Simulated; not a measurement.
`C#CCCC` + `C=CF` → `C#C/C=C/F` + `CCC` at 298.15 K and 1 bar (formal exchange of groups at a C–C bond).

Gas-phase electronic energies from the program, PBE0-D4/def2-TZVP geometries. CCSD(T)/CBS is the MP2 limit (def2-TZVPP, def2-QZVPP) plus CCSD(T) − MP2 in def2-TZVPP, frozen cores. Each species was taken in one conformer, which may not be the lowest.

| species | CCSD(T)/CBS energy (Eh) | H − E (kJ/mol) | S (J/(mol·K)) |
| --- | --- | --- | --- |
| `C#CCCC` | -195.01798 | 316.5 | 320.2 |
| `C=CF` | -177.66469 | 127.2 | 252.2 |
| `C#C/C=C/F` | -253.70459 | 157.6 | 297.7 |
| `CCC` | -118.98051 | 285.9 | 268.4 |

H − E and S are ideal-gas, rigid-rotor, harmonic terms from PBE0-D4/def2-TZVP, for one conformer and one mirror image of each species. 1 Eh = 2625.50 kJ/mol, R = 8.31446 J/(mol·K).

Q: By hand: ΔE, ΔH, ΔS and ΔG.

A: ΔE = (-253.70459) + (-118.98051) − (-195.01798) − (-177.66469) = -0.00243 Eh = -6.4 kJ/mol. Δ(H − E) = 157.6 + 285.9 − 316.5 − 127.2 = -0.2, so ΔH = -6.6 kJ/mol. ΔS = 297.7 + 268.4 − 320.2 − 252.2 = -6.3 J/(mol·K). ΔG = -6.6 − 298.15 × (-6.3)/1000 = -4.7 kJ/mol.

Q: By hand: the equilibrium constant, and the temperature at which ΔG would vanish if ΔH and ΔS stayed fixed.

A: log₁₀ K = −ΔG/(RT ln 10) = 0.8. ΔG = 0 at ΔH/ΔS = 1048 K, though so small a ΔH makes that figure unsure.

The number of gas molecules stays the same, so ΔS is small and ΔH decides. The sign of ΔG lies within the doubt. A doubt of 5 kJ/mol in ΔE shifts log₁₀ K by 0.9 here. Other conformers and mirror images would add mixing entropy, several J/(mol·K) or more a flexible species. These are equilibria of isolated gas molecules and say nothing of rates. Largest T1 diagnostic: 0.013 (customary marks: 0.02 for closed shells, 0.045 for open ones).

Wall-clock times of runs on species here (6 to 13 atoms): PBE0-D4/def2-TZVPP single point (4 runs), 1.1 to 2.7 s each; PBE0-D4/def2-TZVP relaxation (4 runs), 8 to 20 s each; MP2/def2-QZVPP single point (4 runs), 5.5 to 27 s each; CCSD(T)/def2-TZVPP single point (4 runs), 9 s to 2.9 min each; PBE0-D4/def2-TZVP vibrational analysis (4 runs), 30 s to 2.6 min each. They ran on 2 to 4 threads of Arm Neoverse V1 or Arm Neoverse V2 (where recorded). Some hosts were shared, and the program was a development build.
